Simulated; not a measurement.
Results of LC-ωPBE (plane waves, PAW) for diamond.

Excerpt of the program's output:

```
WARN output.stress: scf.exx.energy_threshold = 1e-6 eV is looser than the 2e-8 eV advised for a stress under a hybrid functional (1e-8 eV for each atom of the …
Crystal: 2 atoms, lattice volume = 11.032 Å³
Basis set: ecut = 460 eV, 259 PW (Γ), exchange–correlation on 36×36×36 points (8 copies of the dense FFT grid, shifted against one another)
Bands: 8, of which v1, the nominal top of the filled ones, is band 4 counted from 1 (3 counted from 0)
Symmetry: 48 space group operations
Space group: Fd-3m (ITA 227), of the structure as read, at distance tolerance 2.2e-5 Å
k-points: 72 of 1728
SCF iter   1: F=—  HF=-501.606398 eV  |F-HF|=—  |Δ(HF+E_count)|=         —  Δρ=1.69e-3  dr2=5.00e-5
SCF iter   2: F=-501.606647 eV  HF=-501.606582 eV  |F-HF|=6.50e-5  |Δ(HF+E_count)|=   1.83e-4  Δρ=8.57e-4  dr2=1.28e-5
Crystal: 2 atoms, lattice volume = 11.032 Å³
Initial density: handed on by an earlier stage of this run
Functional: x = pbe(κ = 0.804, μ = 0.2195149727645171) + 1 (exact − pbe) at long range (ω = 0.7558904498503081 Å⁻¹), c = pbe(β = 0.06672455060314922)
  ...
Crystal: 2 atoms, lattice volume = 11.032 Å³
SCF iter   3: F=—  HF=-502.904547 eV  |F-HF|=—  |Δ(HF+E_count)|=   1.94e-8  Δρ=3.48e-6  dr2=1.37e-9
SCF iter   4: F=-502.904547 eV  HF=-502.904547 eV  |F-HF|=1.02e-12  |Δ(HF+E_count)|=  8.74e-10  Δρ=1.32e-6  dr2=9.36e-11
SCF 3 converged in 4 iterations: F = -502.904547 eV  dr2 = 9.36e-11
Free energy (F): -502.904547 eV
Internal energy: -502.904547 eV  (E = F + TS)
E sigma→0 (E₀):  -502.904547 eV
Fermi energy:    15.825047 eV
--- Forces (eV/Å), atoms counted from 1 ---
  atom   1  C      0.00000000     0.00000000     0.00000000
  atom   2  C     -0.00000000     0.00000000    -0.00000000
--- Stress (GPa, compression-positive) ---
       -0.011587       0.000000       0.000000
       -0.000000      -0.011587      -0.000000
        0.000000       0.000000      -0.011587
  P = ⅓ Tr σ = -0.0116 GPa (-0.116 kbar)
```

Q: Write an input file that could have produced this run (the log leaves some choices open).

A: This is not unique; one that fits is 
Input:
```yaml
crystal:
  lattice:
    - [0.0, 1.7669013018, 1.7669013018]
    - [1.7669013018, 0.0, 1.7669013018]
    - [1.7669013018, 1.7669013018, 0.0]
  atoms:
    - { symbol: C, position: [0.0, 0.0, 0.0] }
    - { symbol: C, position: [0.25, 0.25, 0.25] }
basis:
  ecutwfc: 460
  ecutrho_ratio: 4
  xc_grid: 2
kpoints:
  mp_grid: { grid: [12, 12, 12] }
hamiltonian:
  xc: lc_wpbe
  dispersion: none
  pseudopotentials: { kind: paw }
scf:
  occupations: { method: fermi_dirac, width: 0.01 }
  convergence: { dr2_threshold: 0.0000000002 }
output:
  forces: true
  stress: true
  eigenvalues: true
```

The PAW data were made under PBE.

Computing time: roughly 30 core-seconds.

The program is an electronic-structure code.
